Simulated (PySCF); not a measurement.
Structure problem from calculated spectra and properties.

Formula: C3H3N.

* NMR, other nuclei: isotropic shieldings of nuclei other than C and H, by class: -59 (1 N) ppm [GIAO PBE/pcSseg-2]
* Dipole: 4.08 D [CAM-B3LYP/def2-SVPD]
* Polarisability: 41.5 au [CAM-B3LYP/def2-SVPD]
* Rotational structure: rotational constants A, B, C: 50.359, 4.949, 4.506 GHz [PBE0-D3(BJ)/def2-SVP]
* 1H NMR: chemical shifts (computed TMS as zero) by class: 6.35 (1 H), 6.13 (1 H), 5.79 (1 H) ppm [GIAO PBE/pcSseg-2]
* Couplings: largest of the computed one-bond spin–spin couplings (means over like bonds): 13C–1H +180.2, 13C–1H +174.6, 13C–1H +174.3, 13C–13C +91.6, 13C–13C +83.5, 15N–13C -19.9 Hz [B3LYP/pcJ-1]
* XPS: C1s 291.6, C1s 292.4, C1s 292.5, N1s 405.2 eV [ΔSCF SCAN, pcX-2 on the ionised atom, pcseg-1 elsewhere, spin-free X2C]
* UV, first state: lowest singlet excitation: 6.40 eV (194 nm, f = 0.312) [TDDFT CAM-B3LYP/def2-SVPD]
* 13C NMR: chemical shifts (computed TMS as zero) by class: 146.8 (1 C), 123.7 (1 C), 117.9 (1 C) ppm [GIAO PBE/pcSseg-2]

The electronic properties come from PySCF, for the isolated species, density fitting. Levels stand in brackets. Isolated species at its PBE0-D3(BJ)/def2-SVP geometry, gas phase. NMR classes are plain means over equivalent atoms (diastereotopic ones count apart unless rotation or inversion swaps them), as if these changed places fast.

Question: Give a SMILES that accounts for the data.

Answer: Numbering: `[CH2:1]=[CH:2][C:3]#[N:4]`. Its formula, C3H3N, gives 3 degrees of unsaturation: 0 rings and 3 π bonds in the structure found. 3 carbons fall into 3 classes; from least to most shielded: terminal =CH2 carbon [C1] (146.8 ppm), nitrile carbon [C3] (123.7 ppm), alkene CH carbon [C2] (117.9 ppm). Hydrogen classes from least to most shielded: 1 H on a terminal =CH2 carbon, C1 (6.35 ppm), 1 H on a terminal =CH2 carbon, C1 (6.13 ppm), 1 H on an alkene CH carbon, C2 (5.79 ppm). The other shieldings belong to: -59 ppm, nitrile nitrogen [N4]. The couplings run between: +180.2 Hz, alkene CH carbon [C2] and its hydrogen; +174.6 Hz, terminal =CH2 carbon [C1] and its hydrogen; +174.3 Hz, terminal =CH2 carbon [C1] and its hydrogen; +91.6 Hz, alkene CH carbon [C2] and nitrile carbon [C3]; +83.5 Hz, terminal =CH2 carbon [C1] and alkene CH carbon [C2]; -19.9 Hz, nitrile nitrogen [N4] and nitrile carbon [C3]. The core levels belong to: C1s 291.6 eV, terminal =CH2 carbon [C1]; C1s 292.4 eV, alkene CH carbon [C2]; C1s 292.5 eV, nitrile carbon [C3]; N1s 405.2 eV, nitrile nitrogen [N4]. The hole state at 292.5 eV has ⟨S²⟩ = 0.84 against 0.75, so that value is less sure. S1 is mainly HOMO→LUMO (weight 0.88); the largest Löwdin shares of the orbital it empties are 0.29 on the terminal =CH2 carbon, 0.26 on the alkene CH carbon, 0.23 on the nitrile nitrogen and 0.16 on the nitrile carbon, of the orbital it fills 0.34 on the terminal =CH2 carbon, 0.26 on the alkene CH carbon, 0.15 on the nitrile nitrogen and 0.13 on the nitrile carbon. The optimised geometry has point group Cs and is an asymmetric top. Structure: acrylonitrile, `N#CC=C`. Computed isomers that give other values at the same levels: `[H]/N=C\C#C` (lowest singlet excitation: 4.78 eV (259 nm, f = 0.004)); `[H]/N=C/C#C` (lowest singlet excitation: 4.81 eV (258 nm, f = 0.001)); `[C-]#[N+]C=C` (smallest rotational constant: 4.868 GHz; this holds for the one conformer computed). The assignments are read from this structure; whether some other isomer fits the data as well wasn't checked.

Run times: 8 timed runs behind this (inputs of 7 atoms) took 4 to 37 s of wall time each (median 11 s), on one thread of Arm Neoverse V1 (where recorded). For example: B3LYP/pcJ-1 indirect spin-spin coupling, 5.6 s; PBE0-D3(BJ)/def2-SVP geometry optimisation (2 runs), 4 to 11 s each; PBE/pcSseg-2 NMR shielding, 12 s; TDDFT CAM-B3LYP/def2-SVPD (3 runs), 11 to 37 s each. This isn't a like-for-like benchmark. Some hosts were shared, so the times are rough.
